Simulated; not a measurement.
Input:

Input:
```yaml
crystal:
  periodic: [false, false, false]
  atoms:
    - {symbol: C, position_ang: [0.03618760, 0.60041534, 0.01001252]}
    - {symbol: N, position_ang: [0.01219895, -0.81758933, 0.09244576]}
    - {symbol: H, position_ang: [-0.95471660, 1.16629571, 0.01500298]}
    - {symbol: H, position_ang: [-0.48780604, -1.15122848, -0.74120501]}
    - {symbol: H, position_ang: [0.56688663, 1.01658913, 0.88942020]}
    - {symbol: H, position_ang: [0.57311778, 1.08897690, -0.87041363]}
basis:
  gaussian:
    orbitals: 6-31G*
total_charge: -1
magnetization: {spin_polarized: false}
correlation: {method: ccsd_t, electrons: outside_noble_gas}
```

Predict the final energy.

-94.85091 Eh (CCSD(T)/6-31G*).

It need not be the lowest isomer of its formula. Whether it binds its extra electron was not tested at this geometry.
